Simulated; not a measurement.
## Ta3W: from a trial structure to a relaxed crystal

Computed with DFT PBE, scalar-relativistic, plane waves, PAW. Cutoff 420 eV, Γ-centred k mesh, Gaussian smearing, no spin polarisation in the final step.

The start puts Ta3W on the sites of a reported Cu3Pd cell (P4/mmm, No. 123), with W in place of Pd, Ta in place of Cu, at a guessed volume.

```yaml
crystal:
  lattice:
    - [4.10110, 0.00000, 0.00000]
    - [0.00000, 4.10110, 0.00000]
    - [0.00000, 0.00000, 4.05895]
  atoms:
    - { symbol: Ta, position: [0.00000, 0.50000, 0.50000] }
    - { symbol: Ta, position: [0.50000, 0.00000, 0.50000] }
    - { symbol: Ta, position: [0.50000, 0.50000, 0.00000] }
    - { symbol: W, position: [0.00000, 0.00000, 0.00000] }
```

Cell and atoms relax at zero pressure; the relaxation can't lower the symmetry of the start. After a coarse first stage the cell is made exact in the group found at 0.06 Å.

Formation energies are uncorrected and refer to the elements' standard structures at the same level.

(1) Which crystal results?

(2) What are its volume, energy, density and gap?

Results:

(1) It keeps P4/mmm (No. 123), but not the shape of the type it started on. Conventional cell: a = 4.634 Å, c = 3.282 Å. Ta on Wyckoff site e (2 atoms of the primitive cell) has 4 Ta at 2.84 Å, 4 W at 2.84 Å and 6 Ta at 3.28 Å; Ta on Wyckoff site c (1 atom of the primitive cell) has 8 Ta at 2.84 Å, 4 W at 3.28 Å and 2 Ta at 3.28 Å; around W lie 8 Ta at 2.84 Å, 4 Ta at 3.28 Å and 2 W at 3.28 Å.

```cif
data_structure
_symmetry_space_group_name_H-M 'P4/mmm'
_symmetry_Int_Tables_number 123
_cell_length_a 4.6345
_cell_length_b 4.6345
_cell_length_c 3.2821
_cell_angle_alpha 90.000
_cell_angle_beta 90.000
_cell_angle_gamma 90.000
_cell_volume 70.49
loop_
_atom_site_label
_atom_site_type_symbol
_atom_site_symmetry_multiplicity
_atom_site_Wyckoff_symbol
_atom_site_fract_x
_atom_site_fract_y
_atom_site_fract_z
_atom_site_occupancy
Ta1 Ta 2 e 0.00000 0.50000 0.50000 1
Ta2 Ta 1 c 0.50000 0.50000 0.00000 1
W1 W 1 a 0.00000 0.00000 0.00000 1
```

(2) The volume per atom is 17.62 Å³, the density is 17.12 g/cm³ and the energy over the elements is -0.04 eV/atom. The gap on the 10×10×14 mesh is 0 eV (a metal).

The final run used a 10×10×14 mesh on its 4-atom cell and 0.10 eV smearing. The k mesh leaves about 4 meV/atom of noise in metals. Spin–orbit coupling is left out. Symmetry constrained the relaxation, so the result can be a saddle point.

Cost: 4 runs of about 2.3 core-minutes in all, on Arm Neoverse V2 (shared hosts).